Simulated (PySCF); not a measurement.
# Core binding energy against partial charge

2-pentanol, C5H12O.
Structure used (PBE0-D3(BJ)/def2-SVP), in Å, numbered top down from 1:
```
atom  x, y, z in Å
C1     2.3562   -0.3876   -0.8609
C2     1.2747   -0.1342    0.1766
C3    -0.1201   -0.0405   -0.4240
C4    -1.2157    0.2009    0.6009
C5    -2.5881    0.3272   -0.0412
O6    -1.1791   -0.8757    1.5133
H7     3.3527   -0.4607   -0.3994
H8     2.1739   -1.3279   -1.4059
H9     2.3955    0.4210   -1.6091
H10    1.2737   -0.9352    0.9323
H11    1.4956    0.7988    0.7253
H12   -0.1560    0.7693   -1.1730
H13   -0.3560   -0.9759   -0.9628
H14   -0.9837    1.1519    1.1275
H15   -2.6269    1.1733   -0.7442
H16   -3.3673    0.4924    0.7207
H17   -2.8379   -0.5947   -0.5888
H18   -1.8247   -0.7036    2.2053
```

Binding energies: PySCF, delta-SCF UKS SCAN, pcX-2 on the ionised atom, pcseg-1 elsewhere, spin-free X2C. Charges: PBE0/pcSseg-1 ground-state density, for the ionised atom.

```
atom             environment  C 1s (eV)  Mulliken (e)  IAO (e)  Hirshfeld (e)  ESP (e)
  C2        chain CH2 carbon     290.26        -0.271   -0.244         -0.068   +0.243
  C3        chain CH2 carbon     290.30        -0.217   -0.249         -0.072   -0.146
  C1           methyl carbon     290.39        -0.269   -0.406         -0.115   -0.346
  C5           methyl carbon     290.60        -0.232   -0.427         -0.125   -0.491
  C4  carbinol carbon (C–OH)     291.95        -0.031   +0.110         +0.046   +0.485
```

Question: Give the correlation coefficient and slope of binding energy on charge for each scheme.

Answer: Mulliken: r = 0.97, slope 6.9 eV per e; Hirshfeld: r = 0.85, slope 8.9 eV per e; IAO: r = 0.84, slope 2.8 eV per e; ESP: r = 0.62, slope 1.1 eV per e. Mulliken charges have the highest r, on only 5 points.

Question: The point-charge model writes a binding energy as kq + V + constant, with V the potential of the other atoms' charges at the site. What does it give with the ESP charges?

Answer: V = Σ 14.40 eV Å × q/r over all other atoms: -3.56 eV at C2, +2.76 eV at C3, +4.39 eV at C1, +6.83 eV at C5, -7.35 eV at C4. Fitting binding energy − V to q gives k = 15.5 eV per e and leaves an rms residual of 0.80 eV, against 0.50 eV for the fit on q alone. The model has no term for differences in relaxation between sites.

One conformer (not necessarily the lowest) at the PBE0-D3(BJ)/def2-SVP geometry, without solvent, vibrations or thermal averaging.

Of two timed runs behind this (inputs of 18 atoms), the shorter took 13 s of wall time and the longer 66 s, on one thread (processor not recorded). Among them: PBE0/pcSseg-1 NMR shielding, 13 s.
